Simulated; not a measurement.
Molecule: C$_{3}$H$_{9}$AlO$_{3}$, net charge 0, singlet state. SMILES: C[O][Al]([O]C)[O]C
Coordinates optimised at B3LYP-D3(BJ)/def2-TZVP:
```xyz
16

C      2.1951    -1.8171    -0.0297
O      1.5830    -0.5522    -0.1313
Al     0.0000     0.0000     0.0000
O     -0.3385     1.6361    -0.1919
C      0.4427     2.7771    -0.4615
O     -1.2445    -1.0839     0.3232
C     -2.6378    -0.9600     0.4912
H      1.4727    -2.6118     0.1819
H      2.9392    -1.8060     0.7718
H      2.7073    -2.0578    -0.9656
H      0.1020     3.2500    -1.3870
H      1.5052     2.5366    -0.5685
H      0.3339     3.5017     0.3505
H     -2.9253    -1.3181     1.4839
H     -2.9780     0.0751     0.3866
H     -3.1572    -1.5698    -0.2536
```


Property: enthalpy of formation at 298 K (from the atomisation energy, B3LYP-D3(BJ)/def2-TZVP harmonic zero-point and thermal terms from the program, and the atoms' enthalpies of formation in the G2/97 table; no spin-orbit terms, and no core term in the frozen-core levels), in kJ/mol. Correlated levels leave the core frozen unless marked. UHF or UKS for open shells. Spin-orbit coupling is left out. Non-relativistic unless marked X2C. The coupled-cluster limit lacks core correlation, which all-electron functionals hold. CBS(X,Y): correlation extrapolated as X^-3; Hartree-Fock from the larger set.

| level | program | enthalpy of formation at 298 K (kJ/mol) |
|---|---|---|
| HF/6-31G | unnamed code | 1277.8 |
| HF/cc-pV(T+d)Z | unnamed code | 861.2 |
| SVWN5/def2-TZVPD | unnamed code | -1748.6 |
| revPBE/def2-TZVPD | unnamed code | -691.5 |

Task: Predict the CCSD(T)/CBS(cc-pV(T+d)Z,cc-pV(Q+d)Z) result.

Result: -864.5 kJ/mol
